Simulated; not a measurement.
System: tetradymite Bi2Se3. Method: PBE-D4 (PAW).

**Question.** Estimate the interlayer binding energy, layer repeat distance and gap between the layers that the calculation returns.

**Answer.** 
interlayer binding energy: 24.1 meV/Å²
layer repeat distance: 9.474 Å
gap between the layers: 2.489 Å

Spin–orbit coupling is not included; it can shift volumes and moduli of such heavy elements.

Static lattice: no zero-point or thermal effects.

The result took around 7 core-minutes (rough).
